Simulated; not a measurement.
Input for the program: U-CCSD(T)/def2-TZVPP on NH, 2S+1 = 3, a spin state set in the input, which need not be the lowest, a point of a bond scan (R = 1.043 Å).

Input:
```yaml
crystal:
  periodic: [false, false, false]
  atoms:
    - {symbol: H, position_ang: [0.00000000, 0.00000000, 0.00000000]}
    - {symbol: N, position_ang: [0.00000000, 0.00000000, 1.04253800]}
basis:
  gaussian:
    orbitals: def2-TZVPP
    pivot_positions_ang: [[0.00000000, 0.00000000, 0.00000000], [0.00000000, 0.00000000, 1.04253800]]
magnetization: {spin_polarized: true, initial_magnetization: 2}
correlation: {method: ccsd_t, electrons: valence}
output: {orbitals: {seedname: ./end}}
```

It printed:

```
Functional definition: HF
[...]
integrals: 0.02 GiB planned
299 factors; integrals over basis functions are off by at most 3.1e-4 eV
mean field: 0.06 GiB planned
mean field evaluation 1: about -1495.7887 eV, gradient 8.6e0 eV
mean field evaluation 2: about -1495.7891 eV, gradient 8.6e0 eV
mean field evaluation 4: about -1496.1721 eV, gradient 7.4e-1 eV
mean field evaluation 8: about -1496.1767 eV, gradient 3.5e-5 eV
mean field evaluation 16: about -1496.1763 eV, gradient 2.1e-1 eV
mean field -1496.17673256 eV, -54.9834807767 hartree, gradient 2.8e-6 eV, S^2 2.016320; 0 other end points of the search recorded, 0 dependent functions left out
1 core orbitals not correlated
reference -1496.17673256 eV, -54.9834807767 hartree; 4, 2 occupied and 40, 42 virtual orbitals, 299 factors
second order -3.70027625 eV of doubles, -0.00000000 eV of singles
coupled cluster: 0.08 GiB planned
cycle   1  -4.08200092 eV  change   -3.8e-1 eV  update   3.7e-2
cycle   2  -4.21368001 eV  change   -1.3e-1 eV  update   1.4e-2
cycle   3  -4.22299539 eV  change   -9.3e-3 eV  update   4.4e-3
cycle   4  -4.22308379 eV  change   -8.8e-5 eV  update   1.6e-3
cycle   5  -4.22361848 eV  change   -5.3e-4 eV  update   7.2e-4
cycle   6  -4.22383989 eV  change   -2.2e-4 eV  update   2.6e-4
cycle   7  -4.22388705 eV  change   -4.7e-5 eV  update   9.4e-5
cycle   8  -4.22386573 eV  change    2.1e-5 eV  update   3.6e-5
cycle   9  -4.22386401 eV  change    1.7e-6 eV  update   1.2e-5
cycle  10  -4.22386554 eV  change   -1.5e-6 eV  update   2.9e-6
perturbative correction -0.10300005 eV, -0.0037851820 hartree
Total energy: -1500.50359815 eV, -55.1424901541 hartree
```

The calculation finished and met its thresholds.

Cost: about 1.6 core-seconds (a rough figure).
